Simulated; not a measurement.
Spin states of LiH, started from a rough parent molecule geometry. Each multiplicity (1, 3) was relaxed separately, from its own r2SCANh/def2-TZVP geometry; that of the singlet:

```xyz
2

Li     0.4451     0.1578    -0.6467
H     -0.4451    -0.1578     0.6467
```

Charge 0. Energies are electronic, without zero-point terms. Runs at multiplicity 5 are not shown (unconverged, doubtful or too high), so this orders the listed states alone. The multiplicity alone is fixed; the spatial state is the one that the search reached.

Results with CCSD(T)/def2-TZVP (restricted for the singlet, unrestricted otherwise):

| state | ΔE (kcal/mol) | <S²> of the reference | point group | bonding | Hessian |
|---|---|---|---|---|---|
| singlet | 0.0 | 0.00 | C∞v | same bonds | minimum |
| triplet | 50.4 | 2.00 | C∞v | separated Li + H (closest contact Li···H 5.7 Å), [H].[Li] | shallow minimum of a very loose contact (lowest mode 36 cm⁻¹) |

- singlet: Distances (Å): Li1–H2 1.594.
- triplet: Shortest distance (Å): Li1···H2 5.72.

triplet: Which piece holds the spin is not read from the run.
triplet: Distances between the pieces and their soft modes are only loosely converged.
